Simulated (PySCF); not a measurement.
**Frontier levels across methods**

C4H5N.
Structure used (PBE0-D3(BJ)/def2-SVP), in Å, numbered top down from 1:
```
atom  x, y, z in Å
N1     2.8098   -0.3133   -0.1403
C2     1.7029   -0.2018    0.1837
C3     0.3261   -0.0624    0.5750
C4    -0.7595   -0.6616   -0.2897
C5    -0.5953    0.8176   -0.2376
H6     0.1732   -0.0840    1.6583
H7    -0.4432   -1.1859   -1.1942
H8    -1.6029   -1.1185    0.2330
H9    -0.1647    1.3217   -1.1057
H10   -1.3218    1.4115    0.3218
```

Basis pcSseg-2 throughout (PySCF), one geometry. Geometry: PBE0-D3(BJ)/def2-SVP; no solvent, vibrations or thermal averaging.

Task: How do the orbital energies, the gap and the dipole change with the method?

Result: 
| method | kind | HOMO (eV) | LUMO (eV) | gap (eV) | μ (D) | SCF cycles |
| --- | --- | --- | --- | --- | --- | --- |
| BLYP | GGA | -7.16 | -0.74 | 6.42 | 4.36 | 15 |
| B97-D | GGA | -7.25 | -0.67 | 6.58 | 4.36 | 14 |
| KT2 | GGA | -7.28 | -0.76 | 6.52 | 4.34 | 15 |
| OPBE | GGA | -7.28 | -0.71 | 6.57 | 4.33 | 15 |
| PBE | GGA | -7.31 | -0.79 | 6.52 | 4.35 | 14 |
| KT3 | GGA | -7.31 | -0.87 | 6.44 | 4.31 | 14 |
| BP86 | GGA | -7.39 | -0.77 | 6.62 | 4.37 | 14 |
| LDA | LDA | -7.50 | -0.96 | 6.54 | 4.44 | 14 |
| B97-2 | global hybrid | -8.28 | 0.07 | 8.35 | 4.41 | 13 |
| B3LYP | global hybrid | -8.32 | -0.22 | 8.11 | 4.42 | 14 |
| PBE0 | global hybrid | -8.56 | 0.07 | 8.63 | 4.43 | 14 |
| mPW1PW91 | global hybrid | -8.58 | 0.03 | 8.61 | 4.42 | 14 |
| BHandHLYP | global hybrid | -9.68 | 0.68 | 10.37 | 4.51 | 12 |
| CAM-B3LYP | range-separated hybrid | -9.92 | 0.83 | 10.75 | 4.45 | 12 |
| wB97X-D | range-separated hybrid | -10.40 | 1.80 | 12.20 | 4.44 | 13 |
| LC-wPBE | range-separated hybrid | -11.32 | 1.95 | 13.27 | 4.42 | 13 |
| HF | Hartree–Fock | -11.41 | 2.30 | 13.71 | 4.65 | 12 |

The HOMO spans 4.26 eV, from BLYP down to HF, and the gap runs from 6.42 eV (BLYP) to 13.71 eV (HF). Over the methods BLYP (0 %), B97-D (0 %), KT2 (0 %), OPBE (0 %), PBE (0 %), KT3 (0 %), BP86 (0 %), LDA (0 %), B97-2 (21 %), B3LYP (20 %), PBE0 (25 %), mPW1PW91 (25 %), BHandHLYP (50 %), HF (100 %), a straight line through the gap against the share of exact exchange rises by 0.73 eV for each 10 % (correlation coefficient 0.998). The dipole ranges from 4.31 D (KT3) to 4.65 D (HF). This basis has no diffuse functions.

The vertical ΔSCF ionisation energy at B3LYP/def2-SVPD is 10.78 eV; −ε(HOMO) comes closest to it with wB97X-D (10.40 eV).

Time and hardware: 17 timed runs behind this (inputs of 10 atoms) needed 20 to 59 s of wall time each (median 46 s), on one thread of AMD EPYC 9R45 or Arm Neoverse N1 (where recorded). For example: HF/pcSseg-2 NMR shielding, 20 s; BHandHLYP/pcSseg-2 NMR shielding, 35 s; mPW1PW91/pcSseg-2 NMR shielding, 38 s; B97-D/pcSseg-2 NMR shielding, 49 s; BLYP/pcSseg-2 NMR shielding, 51 s; LC-wPBE/pcSseg-2 NMR shielding, 59 s. Each time covers all that its run computed. Some hosts were shared with other jobs.
